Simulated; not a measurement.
The multiplicity was assumed; other spin states weren't computed.

**CoH18N6 (charge +3) (charge 3, multiplicity 1)**

These are the program with PBE0-D3(BJ)/def2-TZVP // PBE-D3(BJ)/def2-SVP values and carry that method's errors.

* **HOMO**: -22.25 eV
* **LUMO**: -15.21 eV
* **HOMO–LUMO gap**: 7.04 eV
* **charge on the central atom (Mulliken)**: 0.11 e
* **total energy**: -1720.7322 Ha
* **cost**: about 2.7 core-minutes (a rough figure)

Bond lengths (Å): Co1–N2 2.033, Co1–N6 2.033, Co1–N10 2.033, Co1–N14 2.034, Co1–N18 2.033, Co1–N22 2.034, N2–H3 1.038, N2–H4 1.038, N2–H5 1.038, N6–H7 1.038, N6–H8 1.038, N6–H9 1.038, N10–H11 1.038, N10–H12 1.038, N10–H13 1.038, N14–H15 1.038, N14–H16 1.038, N14–H17 1.038, N18–H19 1.038, N18–H20 1.038, N18–H21 1.038, N22–H23 1.038, N22–H24 1.038, N22–H25 1.038. Bond angles (°): N2–Co1–N6 177.5, N2–Co1–N10 90.4, N2–Co1–N14 88.8, N2–Co1–N18 91.4, N2–Co1–N22 89.4, N6–Co1–N10 91.4, N6–Co1–N14 89.5, N6–Co1–N18 90.4, N6–Co1–N22 88.8, N10–Co1–N14 177.9, N10–Co1–N18 88.3, N10–Co1–N22 89.8, N14–Co1–N18 89.8, N14–Co1–N22 92.1, N18–Co1–N22 177.9, Co1–N2–H3 115.2, Co1–N2–H4 113.5, Co1–N2–H5 115.0, H3–N2–H4 103.8, H3–N2–H5 104.0, H4–N2–H5 104.0, Co1–N6–H7 115.2, Co1–N6–H8 113.5, Co1–N6–H9 115.0, H7–N6–H8 103.8, H7–N6–H9 104.0, H8–N6–H9 104.0, Co1–N10–H11 115.2, Co1–N10–H12 114.7, Co1–N10–H13 113.9, H11–N10–H12 104.0, H11–N10–H13 104.0, H12–N10–H13 103.7, Co1–N14–H15 115.5, Co1–N14–H16 113.8, Co1–N14–H17 114.5, H15–N14–H16 103.7, H15–N14–H17 103.8, H16–N14–H17 104.0, Co1–N18–H19 115.2, Co1–N18–H20 114.7, Co1–N18–H21 113.9, H19–N18–H20 104.0, H19–N18–H21 104.0, H20–N18–H21 103.6, Co1–N22–H23 113.8, Co1–N22–H24 114.5, Co1–N22–H25 115.5, H23–N22–H24 104.0, H23–N22–H25 103.7, H24–N22–H25 103.8.
Charge +3, spin multiplicity 1.
